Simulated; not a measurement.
A set of cells, compared by their lattice constants.

Cell A: NiSi (Pnma), 8 atoms in the cell; spin state with PBE: no moments, k-point mesh 10×8×6 on the run's own vectors.
```
CELL_PARAMETERS angstrom
      0.00000    -3.37424     0.00000
     -5.15655     0.00000     0.00000
      0.00000     0.00000    -5.61927
ATOMIC_POSITIONS crystal
  Si 0.25000 0.17874 0.58402
  Si 0.75000 0.82126 0.41598
  Si 0.75000 0.32126 0.08402
  Si 0.25000 0.67874 0.91598
  Ni 0.75000 0.49170 0.68846
  Ni 0.25000 0.50830 0.31154
  Ni 0.25000 0.00830 0.18846
  Ni 0.75000 0.99170 0.81154
```

Cell B: NiGe (Pnma), 8 atoms in the cell; this is a cell whose start was taken from, or built on, an entry of a structure database, and that this text hasn't matched to a measured one; spin state with PBE: no moments, k-point mesh 10×6×6 on the run's own vectors.
```
CELL_PARAMETERS angstrom
      0.00000    -3.47640     0.00000
     -5.41105     0.00000     0.00000
      0.00000     0.00000    -5.83715
ATOMIC_POSITIONS crystal
  Ni 0.75000 0.49421 0.68998
  Ni 0.25000 0.50579 0.31002
  Ni 0.25000 0.00579 0.18998
  Ni 0.75000 0.99421 0.81002
  Ge 0.75000 0.31021 0.08714
  Ge 0.25000 0.68979 0.91286
  Ge 0.25000 0.18979 0.58714
  Ge 0.75000 0.81021 0.41286
```

Plane-wave PAW calculations with the program, its default PAW set. Each column's cells are at rest at that level. No structure search was made; lower ones may exist. The meshes named are those of the closing points. Distinct lengths of the conventional cell; for sheets those of the run's cell.

Values (Å):

| cell | PBE | r2SCAN (own geometry) |
|---|---|---|
| A | 5.157, 3.374, 5.619 | 5.099, 3.349, 5.574 |
| B | 5.411, 3.476, 5.837 | 5.335, 3.437, 5.797 |

With PBE the first length of B exceeds that of A by 0.254 Å. With r2SCAN (own geometry) the first length of B exceeds that of A by 0.236 Å.
